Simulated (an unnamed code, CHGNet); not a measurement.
**bcc Hf (high-temperature phase): lattice constant a by level of theory**

No measured value is used here.

**Question.** Put these levels in order of the lattice constant a that they give for bcc Hf (high-temperature phase), smallest first: CHGNet 0.3.0, CHGNet-r²SCAN, PBEsol (unnamed code).

**Answer.** PBEsol (3.494 Å), CHGNet-r²SCAN (3.520 Å), CHGNet 0.3.0 (3.530 Å)

Density-functional levels without +SOC have no spin–orbit coupling. CHGNet 0.3.0, CHGNet-r²SCAN, PBEsol: the relaxation could not lower the start's symmetry, so the cell can be a saddle point above a distorted one. PBEsol: symmetry holds this phase in the static calculation, where it need not be a minimum. The unnamed code's density-functional and Hartree–Fock values are scalar-relativistic unless marked +SOC, with PAW data made under PBE.

Machine-learned potentials (CHGNet 0.3.0, CHGNet-r²SCAN) are trained on DFT data: a solid inside that data is no test of them.
